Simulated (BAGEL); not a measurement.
**C4H8O2 (SMILES C1COCCO1) at HF/STO-3G (density fitting with cc-pvqz-jkfit)**

What is the vertical ionisation energy of C4H8O2 at HF/STO-3G (density fitting with cc-pvqz-jkfit)? 

Program for the calculation: BAGEL 1.2.2.

## 1. The molecule

The species is C4H8O2 (14 atoms), meant as a singlet with charge 0. As SMILES, `C1COCCO1`. Geometry: relaxed at PBE0-D4/def2-TZVP. The six-membered ring is boat-like, not the chair, which as a rule lies lower.

Bond lengths: C1–C2 1.509 Å, C2–O3 1.415 Å, O3–C4 1.415 Å, C4–C5 1.509 Å, C1–O6 1.415 Å, C5–O6 1.415 Å, C1–H7 1.099 Å, C1–H8 1.093 Å, C2–H9 1.099 Å, C2–H10 1.093 Å, C4–H11 1.093 Å, C4–H12 1.099 Å, C5–H13 1.099 Å, C5–H14 1.093 Å. Some angles: C1–C2–O3 111.8°, C2–C1–O6 111.8°, C2–O3–C4 113.2°, O3–C4–C5 111.8°, C4–C5–O6 111.8°, C1–O6–C5 113.2°, C1–C2–H9 109.6°, C1–C2–H10 110.1°, O3–C2–H9 110.2°, O3–C2–H10 107.4°.

## 2. A single-point energy at HF/STO-3G (density fitting with cc-pvqz-jkfit)

File input.json:

```json
{ "bagel" : [

{
  "title" : "molecule",
  "basis" : "sto-3g",
  "df_basis" : "cc-pvqz-jkfit",
  "angstrom" : "true",
  "geometry" : [
    { "atom" : "C", "xyz" : [      -0.755110,       0.429840,       1.042560 ] },
    { "atom" : "C", "xyz" : [       0.745370,       0.276440,       1.099920 ] },
    { "atom" : "O", "xyz" : [       1.198590,      -0.767220,       0.258360 ] },
    { "atom" : "C", "xyz" : [       0.360900,      -0.984650,      -0.861440 ] },
    { "atom" : "C", "xyz" : [      -0.351150,       0.278370,      -1.281020 ] },
    { "atom" : "O", "xyz" : [      -1.198450,       0.767440,      -0.258360 ] },
    { "atom" : "H", "xyz" : [      -1.233510,      -0.501870,       1.375790 ] },
    { "atom" : "H", "xyz" : [      -1.077050,       1.229830,       1.714480 ] },
    { "atom" : "H", "xyz" : [       1.223490,       1.225060,       0.817880 ] },
    { "atom" : "H", "xyz" : [       1.059510,       0.033660,       2.118500 ] },
    { "atom" : "H", "xyz" : [       0.993260,      -1.347710,      -1.675930 ] },
    { "atom" : "H", "xyz" : [      -0.377950,      -1.766340,      -0.635500 ] },
    { "atom" : "H", "xyz" : [       0.387970,       1.043080,      -1.558370 ] },
    { "atom" : "H", "xyz" : [      -0.975870,       0.084070,      -2.156860 ] }
  ]
},

{
  "title" : "hf"
},

{
  "title" : "print",
  "file" : "orbitals.molden",
  "orbitals" : "true"
}

]}
```

Started as:

```sh
$ BAGEL_NUM_THREADS=1 BAGEL input.json > input.out
```

Output:

```text
* using 1 threads per process

  ===============================================================
  ===============================================================

  *** Geometry ***

  { "atom" : "C", "xyz" : [     -1.426951,      0.812280,      1.970153 ] },
  { "atom" : "C", "xyz" : [      1.408545,      0.522396,      2.078548 ] },
  { "atom" : "O", "xyz" : [      2.265007,     -1.449836,      0.488230 ] },
  { "atom" : "C", "xyz" : [      0.682002,     -1.860719,     -1.627886 ] },
  { "atom" : "C", "xyz" : [     -0.663577,      0.526043,     -2.420777 ] },
  { "atom" : "O", "xyz" : [     -2.264742,      1.450251,     -0.488230 ] },
  { "atom" : "H", "xyz" : [     -2.330996,     -0.948397,      2.599866 ] },
  { "atom" : "H", "xyz" : [     -2.035330,      2.324042,      3.239898 ] },
  { "atom" : "H", "xyz" : [      2.312061,      2.315028,      1.545569 ] },
  { "atom" : "H", "xyz" : [      2.002184,      0.063608,      4.003385 ] },
  { "atom" : "H", "xyz" : [      1.876989,     -2.546803,     -3.167049 ] },
  { "atom" : "H", "xyz" : [     -0.714222,     -3.337899,     -1.200921 ] },
  { "atom" : "H", "xyz" : [      0.733157,      1.971136,     -2.944893 ] },
  { "atom" : "H", "xyz" : [     -1.844127,      0.158869,     -4.075875 ] },

  Number of auxiliary basis functions:     1044

  Since a DF basis is specified, we compute 2- and 3-index integrals:
    o Being stored without compression. Storage requirement is 0.012 GB

  Number of basis functions:       38
  Number of electrons      :       48

    * METHOD: MOLECULE                             1.41

  *** RHF ***

  === Nuclear Repulsion ===
   265.6810315094

      * DIIS with orbital gradients will be used.

  === RHF iteration (sto-3g) ===
      0       -301.84776668          0.01671553           0.12
      1       -301.96112544          0.00508804           0.12
      2       -301.97167569          0.00091308           0.12
      3       -301.97229860          0.00006618           0.12
      4       -301.97230283          0.00001000           0.12
      5       -301.97230293          0.00000158           0.12
      6       -301.97230294          0.00000045           0.12
      7       -301.97230294          0.00000009           0.11
      8       -301.97230294          0.00000001           0.12
      9       -301.97230294          0.00000000           0.11
    * SCF iteration converged.

    * Permanent dipole moment:
           (    0.000108,     0.000180,     0.000011) a.u.

    * METHOD: HF                                   1.41

    * METHOD: PRINT                                0.00

  ===============================================================
```

Wall time 3 s (1 thread of Arm Neoverse V1, shared host); peak memory 0.12 GiB.

## 3. The doublet cation at the same level

File hf.json:

```json
{ "bagel" : [

{
  "title" : "molecule",
  "basis" : "sto-3g",
  "df_basis" : "cc-pvqz-jkfit",
  "angstrom" : "true",
  "geometry" : [
    { "atom" : "C", "xyz" : [      -0.755110,       0.429840,       1.042560 ] },
    { "atom" : "C", "xyz" : [       0.745370,       0.276440,       1.099920 ] },
    { "atom" : "O", "xyz" : [       1.198590,      -0.767220,       0.258360 ] },
    { "atom" : "C", "xyz" : [       0.360900,      -0.984650,      -0.861440 ] },
    { "atom" : "C", "xyz" : [      -0.351150,       0.278370,      -1.281020 ] },
    { "atom" : "O", "xyz" : [      -1.198450,       0.767440,      -0.258360 ] },
    { "atom" : "H", "xyz" : [      -1.233510,      -0.501870,       1.375790 ] },
    { "atom" : "H", "xyz" : [      -1.077050,       1.229830,       1.714480 ] },
    { "atom" : "H", "xyz" : [       1.223490,       1.225060,       0.817880 ] },
    { "atom" : "H", "xyz" : [       1.059510,       0.033660,       2.118500 ] },
    { "atom" : "H", "xyz" : [       0.993260,      -1.347710,      -1.675930 ] },
    { "atom" : "H", "xyz" : [      -0.377950,      -1.766340,      -0.635500 ] },
    { "atom" : "H", "xyz" : [       0.387970,       1.043080,      -1.558370 ] },
    { "atom" : "H", "xyz" : [      -0.975870,       0.084070,      -2.156860 ] }
  ]
},

{ "title" : "uhf", "charge" : 1, "nopen" : 1 },

{ "title" : "print", "file" : "orbitals.molden", "orbitals" : "true" }

]}
```

Started as:

```sh
$ BAGEL_NUM_THREADS=1 BAGEL hf.json > hf.out
```

Output:

```text
* using 1 threads per process

  ===============================================================
  ===============================================================

  *** Geometry ***

  { "atom" : "C", "xyz" : [     -1.426951,      0.812280,      1.970153 ] },
  { "atom" : "C", "xyz" : [      1.408545,      0.522396,      2.078548 ] },
  { "atom" : "O", "xyz" : [      2.265007,     -1.449836,      0.488230 ] },
  { "atom" : "C", "xyz" : [      0.682002,     -1.860719,     -1.627886 ] },
  { "atom" : "C", "xyz" : [     -0.663577,      0.526043,     -2.420777 ] },
  { "atom" : "O", "xyz" : [     -2.264742,      1.450251,     -0.488230 ] },
  { "atom" : "H", "xyz" : [     -2.330996,     -0.948397,      2.599866 ] },
  { "atom" : "H", "xyz" : [     -2.035330,      2.324042,      3.239898 ] },
  { "atom" : "H", "xyz" : [      2.312061,      2.315028,      1.545569 ] },
  { "atom" : "H", "xyz" : [      2.002184,      0.063608,      4.003385 ] },
  { "atom" : "H", "xyz" : [      1.876989,     -2.546803,     -3.167049 ] },
  { "atom" : "H", "xyz" : [     -0.714222,     -3.337899,     -1.200921 ] },
  { "atom" : "H", "xyz" : [      0.733157,      1.971136,     -2.944893 ] },
  { "atom" : "H", "xyz" : [     -1.844127,      0.158869,     -4.075875 ] },

  Number of auxiliary basis functions:     1044

  Since a DF basis is specified, we compute 2- and 3-index integrals:
    o Being stored without compression. Storage requirement is 0.012 GB

  Number of basis functions:       38
  Number of electrons      :       48

    * METHOD: MOLECULE                             1.39

  *** Open-shell HF ***

  === Nuclear Repulsion ===
   265.6810315094

      * DIIS with orbital gradients will be used.

  === UHF iteration (sto-3g) ===
      0       -301.55204927          0.03310889           0.23
      1       -301.67344599          0.01269509           0.22
      2       -301.68775829          0.00427707           0.22
      3       -301.69031362          0.00125165           0.22
      4       -301.69102616          0.00048180           0.22
      5       -301.69119634          0.00007617           0.22
      6       -301.69120470          0.00002792           0.22
      7       -301.69120686          0.00001436           0.22
      8       -301.69120752          0.00000842           0.22
      9       -301.69120759          0.00001384           0.22
     10       -301.69120752          0.00000911           0.22
     11       -301.69120749          0.00000109           0.22
     12       -301.69120750          0.00000047           0.22
     13       -301.69120750          0.00000021           0.22
     14       -301.69120750          0.00000010           0.22
     15       -301.69120750          0.00000004           0.21
     16       -301.69120750          0.00000003           0.20
     17       -301.69120750          0.00000004           0.21
     18       -301.69120750          0.00000003           0.22
     19       -301.69120750          0.00000004           0.22
     20       -301.69120750          0.00000003           0.22
     21       -301.69120750          0.00000003           0.22
     22       -301.69120750          0.00000002           0.22
     23       -301.69120750          0.00000002           0.21
     24       -301.69120750          0.00000002           0.22
     25       -301.69120750          0.00000001           0.22
     26       -301.69120750          0.00000001           0.22
     27       -301.69120750          0.00000000           0.21
    * SCF iteration converged.

    * S^2 (UHF) is 0.7622

    * Permanent dipole moment:
           (    0.000082,     0.000167,     0.000022) a.u.

    * METHOD: UHF                                  6.32

    * METHOD: PRINT                                0.00

  ===============================================================
```

It took 8.1 s on 1 thread of Arm Neoverse V1, shared host; peak memory 0.12 GiB.

## 4. Results

At HF/STO-3G (density fitting with cc-pvqz-jkfit):

```
                                          quantity          value
                      singlet C4H8O2: total energy  -301.97230 Eh
                     singlet C4H8O2: dipole moment         0.00 D
                       singlet C4H8O2: HOMO energy       -8.70 eV
                       singlet C4H8O2: LUMO energy       13.93 eV
                     singlet C4H8O2: HOMO–LUMO gap       22.63 eV
                      doublet cation: total energy  -301.69121 Eh
                              doublet cation: ⟨S²⟩          0.762
vertical ionisation energy (to the doublet cation)       7.649 eV
```

What this shows: Removing an electron at fixed nuclei costs 7.65 eV (738 kJ/mol). The negative HOMO energy of the first species, 8.70 eV, lies 1.05 eV above that difference. In a minimal basis such a difference can be off by several eV, whatever the method.
